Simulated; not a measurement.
The gradient vanishes at this geometry of CH4 (point group C4v).

```xyz
5

C      0.0000     0.0000     0.5083
H      0.9340     0.0000    -0.1271
H      0.0000     0.9340    -0.1271
H     -0.9340     0.0000    -0.1271
H      0.0000    -0.9340    -0.1271
```
Charge 0, spin multiplicity 1.

Question: Is this stationary point a minimum or a saddle point for Hartree-Fock/def2-TZVP, restricted? Give the evidence from the Hessian.

Answer: Saddle of order 3, 902i, 902i, 890i cm⁻¹. Modes (cm⁻¹): 902i, 902i, 890i, 1261, 1363, 2796 (the lowest ones). The lowest imaginary mode moves mainly H2, H4, H3, H5. Stepping along it and relaxing lowers the energy by 128.1 kcal/mol: the bonds are kept, in a shape that is tetrahedral (that point against this one: C–H 1.08 against 1.13 Å; sorted bond angles differing by up to 38°), and the point group is then Td (minimum).
